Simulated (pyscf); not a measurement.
**Substitution at Si: HO–SiH(OH)–Cl + H atom (H•) → HO–SiH₂–OH + Cl atom (Cl•)**

Gas phase, doublet surface, charge 0. Bonds broken: Si2–Cl3. Bonds formed: Si2–H5. Single points on ωB97X-D3(BJ)/def2-SVP structures (PySCF, gas phase).

Transition state (Å):

```xyz
8

O     -0.0798     0.5412    -0.6598
Si     0.2824    -0.6233     0.4507
Cl     0.5841     0.7890     2.2011
H     -0.3670     1.3912    -0.3079
H      0.9839    -1.6486    -0.3865
H      1.7836    -0.5989     1.1812
O     -0.9260    -1.5087     1.1411
H     -1.3931    -1.0924     1.8742
```

One imaginary mode, 286i cm⁻¹; descent along it reached the two sides named, in the forms told below.

```json
[
 {"bond": "Si2–Cl3", "change": "breaks", "reactant side (Å)": "2.072", "saddle": "2.269", "product side": "2.8"},
 {"bond": "Si2–H5", "change": "forms", "reactant side (Å)": "3.9", "saddle": "1.498", "product side": "1.476"}
]
```

Electronic energies relative to the separated reactants (kJ/mol):

```json
[
 {"level": "ωB97X-D3(BJ)/def2-TZVP", "barrier": "65.1", "reaction energy": "+94.4", "reverse barrier": "-29.3"},
 {"level": "PBE/def2-TZVP", "barrier": "33.9", "reaction energy": "+98.0", "reverse barrier": "-64.1"},
 {"level": "r²SCAN/def2-TZVP", "barrier": "35.7", "reaction energy": "+95.5", "reverse barrier": "-59.8"},
 {"level": "B3LYP-D3(BJ)/def2-TZVP", "barrier": "43.7", "reaction energy": "+72.9", "reverse barrier": "-29.2"},
 {"level": "PBE0-D3(BJ)/def2-TZVP", "barrier": "50.0", "reaction energy": "+96.9", "reverse barrier": "-46.9"},
 {"level": "M06-2X/def2-TZVP", "barrier": "67.2", "reaction energy": "+92.9", "reverse barrier": "-25.8"},
 {"level": "ωB97M-D3(BJ)/def2-TZVP", "barrier": "65.6", "reaction energy": "+87.2", "reverse barrier": "-21.6"},
 {"level": "HF/def2-TZVP", "barrier": "140.3", "reaction energy": "+53.6", "reverse barrier": "86.7"}
]
```

With ωB97M-D3(BJ)/def2-TZVP energies and thermal terms (ideal gas, 1 atm, RRHO with modes under 100 cm⁻¹ raised to 100, one conformer, R ln 2 for chiral ones without a mode under 150 cm⁻¹), in kJ/mol:

| T (K) | ΔH‡ | ΔG‡ | ΔH | ΔG |
|---|---|---|---|---|
| 298 | 69.9 | 104.7 | +101.6 | +101.1 |
| 600 | 66.1 | 141.7 | +97.8 | +102.2 |
| 900 | 63.7 | 180.1 | +95.3 | +104.9 |
| 1200 | 61.9 | 219.2 | +93.6 | +108.4 |

On the product side the descent ends in a bound adduct, 45.0 kJ/mol under the separated species and 15.7 kJ/mol under the saddle at ωB97X-D3(BJ)/def2-TZVP. At every level but HF the saddle lies under the separated products, which points to a path from their complex (located at ωB97X-D3(BJ) alone), and parting the products costs more than the saddle. The same reactants have a lower exit, to HO–Si•(OH)–Cl + H₂ (barrier +30.7 kJ/mol at ωB97M-D3(BJ)/def2-TZVP, against +65.6 kJ/mol here). One saddle was located; it need not be the lowest between these sides. The angle at the attacked Si is 143°. Left out: orbital degeneracy and the spin-orbit lowering of Cl.
